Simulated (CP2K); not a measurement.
# BHF2 (SMILES FBF): Pade/SZV-MOLOPT-SR-GTH (core potential)

What is the vertical ionisation energy of BHF2 at Pade/SZV-MOLOPT-SR-GTH (core potential)? 

The calculation is run with CP2K 2026.2.

1 further run of the same task is left out (set aside as unsound or not needed).

### Step 1. The molecule

BHF2: 4 atoms, total charge 0, spin state singlet. As SMILES, `FBF`. The coordinates come from a PBE0-D4/def2-TZVP relaxation.

Bond lengths: F1–B2 1.313 Å, B2–F3 1.313 Å, B2–H4 1.191 Å. Angles: F1–B2–F3 118.1°, F1–B2–H4 121.0°, F3–B2–H4 121.0°.

### Step 2. The energy at Pade/SZV-MOLOPT-SR-GTH (core potential)

The input, gas.inp:

```
&GLOBAL
 PROJECT gas
 RUN_TYPE ENERGY
 PRINT_LEVEL MEDIUM
&END GLOBAL

&FORCE_EVAL
 METHOD Quickstep
 &DFT
  BASIS_SET_FILE_NAME BASIS_MOLOPT
  POTENTIAL_FILE_NAME GTH_POTENTIALS
  # Quickstep
  &QS
   METHOD GPW
   EPS_DEFAULT 1.0E-10
  &END QS
  &MGRID
   CUTOFF 400
   REL_CUTOFF 50
   NGRIDS 4
  &END MGRID
  # cluster boundary conditions
  &POISSON
   PERIODIC NONE
   POISSON_SOLVER MULTIPOLE
  &END POISSON
  &SCF
   SCF_GUESS ATOMIC
   EPS_SCF 1.0E-06
   MAX_SCF 80
   ADDED_MOS 10
   &DIAGONALIZATION
    ALGORITHM STANDARD
   &END DIAGONALIZATION
   &MIXING
    METHOD DIRECT_P_MIXING
    ALPHA 0.4
   &END MIXING
  &END SCF
  # exchange and correlation
  &XC
   &XC_FUNCTIONAL PADE
   &END XC_FUNCTIONAL
  &END XC
  # extra output
  &PRINT
   &MOMENTS
    PERIODIC F
    REFERENCE COM
    MAX_MOMENT 1
   &END MOMENTS
   &MO ON
    ENERGIES T
    OCCUPATION_NUMBERS T
    NDIGITS 6
    &EACH
     QS_SCF 0
    &END EACH
    ADD_LAST NUMERIC
   &END MO
   &HIRSHFELD OFF
   &END HIRSHFELD
  &END PRINT
 &END DFT
 # atoms, cell and kinds
 &SUBSYS
  # vacuum box
  &CELL
   ABC 9.2 8.5 8.2
   PERIODIC NONE
  &END CELL
  &COORD
   UNIT bohr
   F      2.1813109     0.8634159    -0.6838919
   B     -0.0035905    -0.0585815     0.0476211
   F     -2.0700060     0.9990982    -0.8294008
   H     -0.1077144    -1.8039326     1.4656716
  &END COORD
  &TOPOLOGY
   &CENTER_COORDINATES
   &END CENTER_COORDINATES
  &END TOPOLOGY
  &KIND F
   BASIS_SET SZV-MOLOPT-SR-GTH-q7
   POTENTIAL GTH-PADE-q7
  &END KIND
  &KIND B
   BASIS_SET SZV-MOLOPT-SR-GTH-q3
   POTENTIAL GTH-PADE-q3
  &END KIND
  &KIND H
   BASIS_SET SZV-MOLOPT-SR-GTH-q1
   POTENTIAL GTH-PADE-q1
  &END KIND
 &END SUBSYS
&END FORCE_EVAL
```

The run is started by

```
$ OMP_NUM_THREADS=1 cp2k.psmp gas.inp > gas.out
```

Output (excerpt; [...] marks lines left out):

```text
CP2K| version string:                                       CP2K version 2026.2
[...]
 GLOBAL| Method name                                                        CP2K
[...]
 GLOBAL| Run type                                                         ENERGY
[...]
 *** WARNING in qs_environment.F:2210 :: More added MOs requested than     ***
 *** available. The full set of unoccupied MOs will be used. Use           ***
 *** 'ADDED_MOS -1' to always use all available MOs and to get rid of this ***
[...]
 DFT| Spin restricted Kohn-Sham (RKS) calculation                            RKS
 DFT| Multiplicity                                                             1
[...]
 DFT| Charge                                                                   0
[...]
 FUNCTIONAL| PADE:
 QS| Method:                                                                 GPW
[...]
 QS| Density cutoff [a.u.]:                                                200.0
[...]
 QS| Relative density cutoff [a.u.]:                                        25.0
[...]
                             - Atoms:                                          4
[...]
                             - Spherical basis functions:                     13
[...]
 Number of electrons:                                                         18
[...]
     1 P_Mix/Diag. 0.40E+00    0.2     1.55666706       -51.6119867905 -5.16E+01
[...]
    12 DIIS/Diag.  0.17E-06    0.2     0.00000021       -51.7775295218 -8.88E-12
  *** SCF run converged in    12 steps ***
[...]
  Overlap energy of the core charge distribution:               0.00000879080113
  Self energy of the core charge distribution:               -133.77010802819078
  Core Hamiltonian energy:                                     38.64662583311684
  Hartree energy:                                              53.86128134016278
  Exchange-correlation energy:                                -10.51533745771918
  Total energy:                                               -51.77752952182921
[...]
                     Mulliken Population Analysis
 #  Atom  Element  Kind  Atomic population                           Net charge
       1     F        1          7.352607                             -0.352607
       2     B        2          2.410987                              0.589013
       3     F        1          7.352631                             -0.352631
       4     H        3          0.883775                              0.116225
 # Total charge                             18.000000                  0.000000
[...]
  Dipole moment [Debye]
    X= -0.5591328E-01 Y= -0.9314076E+00 Z=  0.7571707E+00  Total=      1.2016464
 ENERGY| Total FORCE_EVAL ( QS ) energy [hartree]            -51.777529521829209
[...]
```

Run time: 3.9 s. Hardware: 1 thread of Arm Neoverse V1, shared host; peak memory 0.54 GiB.

### Step 3. The doublet cation

The input, calc.inp:

```
&GLOBAL
   PROJECT calc
   RUN_TYPE ENERGY
   PRINT_LEVEL MEDIUM
&END GLOBAL

&FORCE_EVAL
   METHOD Quickstep
   &DFT
      BASIS_SET_FILE_NAME BASIS_MOLOPT
      POTENTIAL_FILE_NAME GTH_POTENTIALS
      CHARGE 1
      MULTIPLICITY 2
      UKS T
      # Quickstep
      &QS
         METHOD GPW
         EPS_DEFAULT 1.0E-10
      &END QS
      # plane-wave cutoff in Ry
      &MGRID
         CUTOFF 400
         REL_CUTOFF 50
         NGRIDS 4
      &END MGRID
      # isolated system
      &POISSON
         PERIODIC NONE
         POISSON_SOLVER MULTIPOLE
      &END POISSON
      &SCF
         SCF_GUESS ATOMIC
         EPS_SCF 1.0E-06
         MAX_SCF 40
         &OT
            MINIMIZER DIIS
            PRECONDITIONER FULL_SINGLE_INVERSE
         &END OT
         &OUTER_SCF
            EPS_SCF 1.0E-06
            MAX_SCF 5
         &END OUTER_SCF
      &END SCF
      # functional
      &XC
         &XC_FUNCTIONAL PADE
         &END XC_FUNCTIONAL
      &END XC
      &PRINT
         &MOMENTS
            PERIODIC F
            REFERENCE COM
            MAX_MOMENT 1
         &END MOMENTS
         &MO_CUBES
            NLUMO 1
            NHOMO -1
            WRITE_CUBE F
         &END MO_CUBES
         &HIRSHFELD OFF
         &END HIRSHFELD
      &END PRINT
   &END DFT
   # atoms, cell and kinds
   &SUBSYS
      &CELL
         ABC 9.2 8.5 8.2
         PERIODIC NONE
      &END CELL
      &COORD
         SCALED T
         F    0.62226630   0.57880588   0.43533537
         B    0.49659239   0.52140588   0.48254268
         F    0.37773370   0.58725294   0.42594512
         H    0.49060326   0.41274706   0.57405488
      &END COORD
      &KIND F
         BASIS_SET SZV-MOLOPT-SR-GTH-q7
         POTENTIAL GTH-PADE-q7
      &END KIND
      &KIND B
         BASIS_SET SZV-MOLOPT-SR-GTH-q3
         POTENTIAL GTH-PADE-q3
      &END KIND
      &KIND H
         BASIS_SET SZV-MOLOPT-SR-GTH-q1
         POTENTIAL GTH-PADE-q1
      &END KIND
   &END SUBSYS
&END FORCE_EVAL
```

The run is started by

```
$ OMP_NUM_THREADS=1 cp2k.psmp -i calc.inp -o calc.out
```

Output (excerpt; [...] marks lines left out):

```text
CP2K| version string:                                       CP2K version 2026.2
[...]
 GLOBAL| Method name                                                        CP2K
[...]
 GLOBAL| Run type                                                         ENERGY
[...]
 DFT| Spin unrestricted (spin-polarized) Kohn-Sham calculation               UKS
 DFT| Multiplicity                                                             2
[...]
 DFT| Charge                                                                   1
[...]
 FUNCTIONAL| PADE:
 QS| Method:                                                                 GPW
[...]
 QS| Density cutoff [a.u.]:                                                200.0
[...]
 QS| Relative density cutoff [a.u.]:                                        25.0
[...]
                             - Atoms:                                          4
[...]
                             - Spherical basis functions:                     13
[...]
 Number of electrons:                                                          9
[...]
     1 OT DIIS     0.80E-01    0.4     0.17106551       -50.6851223422 -5.07E+01
[...]
    38 OT DIIS     0.80E-01    0.5     0.00000091       -51.2407591645 -5.02E-11
  *** SCF run converged in    38 steps ***
[...]
  Overlap energy of the core charge distribution:               0.00000879080804
  Self energy of the core charge distribution:               -133.77010802819078
  Core Hamiltonian energy:                                     36.86613951893644
  Hartree energy:                                              55.56610737146847
  Exchange-correlation energy:                                 -9.90290681755613
  Total energy:                                               -51.24075916453396
[...]
                     Mulliken Population Analysis
 #  Atom  Element  Kind  Atomic population (alpha,beta) Net charge  Spin moment
       1     F        1         3.714333     3.428166    -0.142500     0.286167
       2     B        2         1.113658     0.978525     0.907818     0.135133
       3     F        1         3.714284     3.428367    -0.142651     0.285917
       4     H        3         0.457725     0.164943     0.377332     0.292783
 # Total charge and spin        9.000000     8.000000     1.000000     1.000000
[...]
 HOMO - LUMO gap [eV] :    0.867728
 ENERGY| Total FORCE_EVAL ( QS ) energy [hartree]            -51.240759164533962
[...]
```

Wall time 22 s (1 thread of Arm Neoverse V1, shared host); peak memory 0.59 GiB.

### Step 4. Summary of results

At Pade/SZV-MOLOPT-SR-GTH (core potential):

```
                                          quantity         value
                        singlet BHF2: total energy  -51.77753 Eh
                       singlet BHF2: dipole moment        1.20 D
                         singlet BHF2: HOMO energy      -9.27 eV
                         singlet BHF2: LUMO energy      -1.76 eV
                       singlet BHF2: HOMO–LUMO gap       7.51 eV
                      doublet cation: total energy  -51.24076 Eh
doublet cation: HOMO energy (highest over α and β)     -20.74 eV
 doublet cation: LUMO energy (lowest over α and β)     -19.88 eV
                              doublet cation: ⟨S²⟩         0.751
vertical ionisation energy (to the doublet cation)     14.606 eV
```

In words: Removing an electron at fixed nuclei costs 14.61 eV (337 kcal/mol). The negative HOMO energy of the first species, 9.27 eV, lies 5.33 eV below that difference. In a minimal basis such a difference can be off by several eV, whatever the method.
